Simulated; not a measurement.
**CHAlGa⁺ (H-bridged), quintet: the ladder up to UCCSDT(Q)**

Geometry: that of the CHAlGa (H-bridged), quartet, kept fixed.

```xyz
4

C     0.0000    0.3531    3.3081
Al    0.0000   -0.3075    1.4813
Ga    0.0000    0.0411   -1.1482
H     0.0000    1.1834    0.3532
```

Basis cc-pVDZ. Only valence electrons are correlated (noble-gas cores and the filled d shells of p-block atoms frozen), which leaves 10 electrons in 44 orbitals. Prefix R: restricted or restricted open-shell reference; prefix U: unrestricted. No spin–orbit coupling is included, and no scalar relativity.

Full CI isn't at hand for all of this; UCCSDT(Q) serves as the reference, and is uncertain by the last step of the cluster series or more. The frozen core follows each run's orbitals, which can shift R against U totals by a few meV for light atoms and by up to 0.1 eV past Ca.

* UHF ⟨S²⟩: 6.043
* T1 diagnostic (RCCSD): 0.0351
* largest doubles amplitude (RCCSD): 0.042
* T1 diagnostic (UCCSD): 0.0387

| level | E − E(UHF) (eV) |
| --- | --- |
| UMP2 | -3.6396 |
| UCCSD | -4.7816 |
| UCCSD(T) | -4.9280 |

Question: Estimate how far UCCSDT(Q) in cc-pVDZ lies from UCCSD(T). The table doesn't fix it; the size of (T) and the diagnostics are the guide.

Answer: UCCSDT(Q) in cc-pVDZ lies 57 meV below UCCSD(T), which is 39 % of the (T) step (-146 meV). T1 is raised, and the rest is a large part of (T). The miss exceeds 1 kcal/mol.

The other levels:

| level | E − E(UCCSDT(Q)) (meV) | wall time |
| --- | --- | --- |
| UCCSDT | 9 | – |

Run but not shown, since their state, orbitals or frozen core can't be matched to the reference's or they repeat it: RHF, RMP2, CISD, RCCSD, RCCSD(T), BCCD(T), RCCSDT, RCCSDT(Q).
